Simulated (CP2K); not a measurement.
**NOF (nitrosyl fluoride): GFN1-xTB**

Aim: the energy change on altering one bond length of NOF (nitrosyl fluoride) at GFN1-xTB, from 2 runs. 

The calculation is run with CP2K 2026.2.

4 further runs of the same task are left out: 2 that didn't finish, 2 set aside as unsound or not needed.

**1. Starting point**

NOF: 3 atoms, total charge 0, spin state singlet. As SMILES, `O=NF`. Geometry: relaxed at PBE0-D4/def2-TZVP.

Bond lengths: O1–N2 1.127 Å, N2–F3 1.483 Å. Angles: O1–N2–F3 110.4°.

**2. The energy at GFN1-xTB**

run.inp reads:

```
&global
    project_name run
    run_type ENERGY
    print_level MEDIUM
&end global

&force_eval
    method QUICKSTEP
    &dft
        charge 0
        multiplicity 1
        &qs
            method XTB
            eps_default 1.0E-10
            &xtb
                gfn_type 1
                check_atomic_charges F
            &end xtb
        &end qs
        &poisson
            periodic NONE
            poisson_solver ANALYTIC
        &end poisson
        &scf
            scf_guess ATOMIC
            eps_scf 1.0E-06
            max_scf 40
            &ot ON
                minimizer DIIS
                preconditioner FULL_ALL
            &end ot
            &outer_scf
                eps_scf 1.0E-06
                max_scf 10
            &end outer_scf
        &end scf
        &print
            &moments
                periodic F
                reference COM
                max_moment 1
            &end moments
            &mo_cubes
                nlumo 5
                nhomo -1
                write_cube F
            &end mo_cubes
            &hirshfeld OFF
            &end hirshfeld
        &end print
    &end dft
    &subsys
        &cell
            abc [angstrom] 17.9 16.7 17
            periodic NONE
        &end cell
        &coord
            O      9.892820     8.712755     9.019695
            N      9.173400     7.987245     8.544865
            F      8.007180     8.709365     7.980305
        &end coord
    &end subsys
&end force_eval
```

The run is started by

```sh
$ OMP_NUM_THREADS=1 cp2k.psmp run.inp > run.out
```

What it wrote:

```text
CP2K| version string:                                       CP2K version 2026.2
[...]
 GLOBAL| Method name                                                        CP2K
[...]
 GLOBAL| Run type                                                         ENERGY
[...]
                             - Atoms:                                          3
[...]
                             - Spherical basis functions:                     12
[...]
 Number of electrons:                                                         18
[...]
     1 OT DIIS     0.15E+00    0.0     0.16393642       -12.7877574061 -1.28E+01
[...]
    11 OT DIIS     0.15E+00    0.0     0.00000048       -12.8983007330 -2.32E-10
  *** SCF run converged in    11 steps ***
[...]
 TB_DIPOLE| Moment [Debye]          0.56610507      -1.63519486       0.13519665
 TB_DIPOLE| Derivative [a.u.]       0.00000000       0.00000000       0.00000000
[...]
 ENERGY| Total FORCE_EVAL ( QS ) energy [hartree]            -12.898300732950732
[...]
```

Run time: 0.32 s. Hardware: 1 thread of Arm Neoverse V2, shared host.

**3. The distorted shape**

job.inp reads:

```
&GLOBAL
  PROJECT_NAME job
  RUN_TYPE ENERGY
  PRINT_LEVEL MEDIUM
&END GLOBAL

&FORCE_EVAL
  METHOD Quickstep
  &DFT
    &QS
      METHOD XTB
      EPS_DEFAULT 1.0E-10
      &XTB
        GFN_TYPE 1
        CHECK_ATOMIC_CHARGES F
      &END XTB
    &END QS
    &POISSON
      PERIODIC NONE
      POISSON_SOLVER ANALYTIC
    &END POISSON
    &SCF
      SCF_GUESS ATOMIC
      EPS_SCF 1.0E-06
      MAX_SCF 40
      &OT
        MINIMIZER DIIS
        PRECONDITIONER FULL_ALL
      &END OT
      &OUTER_SCF
        EPS_SCF 1.0E-06
        MAX_SCF 10
      &END OUTER_SCF
    &END SCF
    &PRINT
      &MOMENTS
        PERIODIC F
        REFERENCE COM
        MAX_MOMENT 1
      &END MOMENTS
      &MO_CUBES
        NLUMO 5
        NHOMO -1
        WRITE_CUBE F
      &END MO_CUBES
      &HIRSHFELD OFF
      &END HIRSHFELD
    &END PRINT
  &END DFT
  &SUBSYS
    &CELL
      ABC 18.8 17.3 17.5
      PERIODIC NONE
    &END CELL
    &COORD
      O     10.809314     8.725598     9.495522
      N     10.089894     8.000088     9.020692
      F      7.990687     9.299912     8.004478
    &END COORD
  &END SUBSYS
&END FORCE_EVAL
```

The run is started by

```sh
$ OMP_NUM_THREADS=1 cp2k.psmp job.inp > job.out
```

What it wrote:

```text
CP2K| version string:                                       CP2K version 2026.2
[...]
 GLOBAL| Method name                                                        CP2K
[...]
 GLOBAL| Run type                                                         ENERGY
[...]
                             - Atoms:                                          3
[...]
                             - Spherical basis functions:                     12
[...]
 Number of electrons:                                                         18
[...]
     1 OT DIIS     0.15E+00    0.0     0.14057368       -12.5974193986 -1.26E+01
[...]
    27 OT DIIS     0.15E+00    0.0     0.00000034       -12.7906586860 -1.22E-11
  *** SCF run converged in    27 steps ***
[...]
 TB_DIPOLE| Moment [Debye]          3.27782458      -2.51502561       1.53431174
 TB_DIPOLE| Derivative [a.u.]       0.00000000       0.00000000       0.00000000
[...]
 ENERGY| Total FORCE_EVAL ( QS ) energy [hartree]            -12.790658686025502
[...]
```

It took 0.4 s on 1 thread of Arm Neoverse V2, shared host.

**4. Summary of results**

Level: GFN1-xTB.

| quantity | value |
| --- | --- |
| first shape: total energy | -12.89830 Eh |
| first shape: dipole moment (from atomic charges alone) | 1.74 D |
| first shape: HOMO energy | -14.10 eV |
| first shape: dispersion energy | -0.75 kJ/mol |
| distorted shape: total energy | -12.79066 Eh |
| distorted shape: dipole moment (from atomic charges alone) | 4.41 D |
| distorted shape: HOMO energy | -12.72 eV |
| distorted shape: dispersion energy | -0.81 kJ/mol |
| energy change with the N2–F3 bond stretched from 1.483 to 2.670 Å | 2.929 eV |

What this shows: One bond (distorted shape) is far stretched, which a spin-restricted single reference describes badly. With the N2–F3 bond stretched from 1.483 to 2.670 Å the energy rises by 2.93 eV (283 kJ/mol). The first shape isn't relaxed at this level, so the change isn't measured from a minimum. A restricted reference can't describe the breaking bond well at this length. The dipole (first shape) comes from point charges on the atoms alone, without atomic dipoles, so it is partial. The dipole (distorted shape) comes from point charges on the atoms alone, without atomic dipoles, so it is partial.
